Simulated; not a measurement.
A calculation on 1T (CdI2-type) PdTe2 returned lattice constant a 4.053 Å, lattice parameter c 5.058 Å.

Which level of theory produced these numbers?
A) rVV10
B) PBE-D4
C) HSE06
D) PBE0

B, PBE-D4

The others give: rVV10 4.137 Å, 5.288 Å; PBE0 4.059 Å, 5.159 Å; HSE06 4.062 Å, 5.133 Å.

Unless a cell is named, each level is at its own relaxed cell (HSE06 24.45, PBE-D4 23.98, PBE0 24.53, rVV10 26.12 Å³/atom).

Caveats: the cell comes from a level without a dispersion term, which matters for the spacing of layers, chains or molecules (PBE0, HSE06). The program's density-functional and Hartree–Fock values are scalar-relativistic unless marked +SOC, with PAW data made under PBE.
